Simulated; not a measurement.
A run for the program: R-RI-MP2/aug-cc-pVTZ on H2O (SMILES O) with ghost functions, monomers drawn apart or pushed together. Files ending in .json are basis or fitting sets from the Basis Set Exchange.

Input:
```yaml
crystal:
  periodic: [false, false, false]
  atoms:
    - {symbol: O, position_ang: [0.20833246, -0.05705035, 0.03326065]}
    - {symbol: H, position_ang: [0.33080413, 0.77345075, -0.43858485]}
    - {symbol: H, position_ang: [0.69397147, -0.71782353, -0.47160150]}
basis:
  gaussian:
    orbitals: aug-cc-pVTZ
    fitting: {mean_field: def2-universal-JKFIT, correlation: aug-cc-pVTZ-RIFIT.json}
    ghost_atoms:
      - {symbol: F, position_ang: [0.62573617, 1.13476242, 4.54161596]}
      - {symbol: C, position_ang: [0.23423441, -0.09558383, 4.16408325]}
      - {symbol: F, position_ang: [-0.88900227, -0.39922222, 4.83601424]}
      - {symbol: F, position_ang: [1.18954179, -0.96710966, 4.53437760]}
      - {symbol: H, position_ang: [0.07401367, -0.13447959, 3.08756329]}
magnetization: {spin_polarized: false}
correlation: {method: mp2, electrons: outside_noble_gas}
scf: {lower_state_search: off}
```

The log:

```
WARN dft: RAYON_NUM_THREADS=2 ignored (pool sized by the plan → 2); use --threads N
Functional definition: HF
these checks for a lower state are left out or cut short: stability, starts, cluster_reference, orbital_swaps, neighbouring_geometries, increment
integrals: 0.27 GiB planned
437 factors; integrals over basis functions are off by at most 9.7e-1 eV
mean field: 0.48 GiB planned
mean field evaluation 1: about -2067.8285 eV, gradient 3.4e1 eV
mean field evaluation 2: about -2068.9723 eV, gradient 2.2e1 eV
mean field evaluation 4: about -2069.7034 eV, gradient 3.3e-1 eV
mean field -2069.70389521 eV, -76.0602152534 hartree, gradient 9.9e-7 eV, S^2 0.000000; 0 other end points of the search recorded, 0 dependent functions left out
1 core orbitals not correlated
668 factors; their error is unknown
reference -2069.70389521 eV, -76.0602152534 hartree; 4, 4 occupied and 294, 294 virtual orbitals, 668 factors
second order -7.31318986 eV of doubles, -0.00000000 eV of singles
Total energy: -2077.01708507 eV, -76.3289700236 hartree
Checks for a lower state left out: stability, starts, cluster_reference, orbital_swaps, neighbouring_geometries, increment
```

The calculation finished and met its thresholds.

Cost: roughly 1.9 core-seconds.
